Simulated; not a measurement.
input.yaml

```yaml
crystal:
  periodic: [false, false, false]
  atoms:
    - { symbol: Al, position_ang: [0.0, 0.0, 0.0] }
    - { symbol: O, position_ang: [0.0, 0.0, 2.13] }
    - { symbol: H, position_ang: [-0.9095, -0.2814, 2.4671] }
    - { symbol: H, position_ang: [1.351, 0.0, -0.78] }
    - { symbol: H, position_ang: [-1.351, 0.0, -0.78] }
    - { symbol: H, position_ang: [0.0834, 1.7631, 0.5865] }
    - { symbol: H, position_ang: [0.0646, 1.3656, 1.5323] }
basis:
  gaussian: { orbitals: def2-SVP }
hamiltonian:
  xc: pbe0
relax:
  f_tol: 0.15
  max_steps: 25
  restrain:
    - { distance: [0, 5], at: 1.56, k: 30.0 }
    - { distance: [6, 1], at: 1.01, k: 30.0 }
    - { distance: [0, 1], at: 2.98, k: 30.0 }
    - { distance: [6, 5], at: 1.86, k: 30.0 }
```

Command:

```bash
$ dft run input.yaml --threads 1 --pin off --max-ram 2048MiB --backend cpu --events-out ev --progress --plain --runs-dir out
```

Hardware: 1 thread of Arm Neoverse V2, with other jobs on the host.

**Question.** Roughly how long does this run take, and how much memory?

**Answer.** 8.5 s, with a peak of 0.1 GiB, for 7 ionic steps.
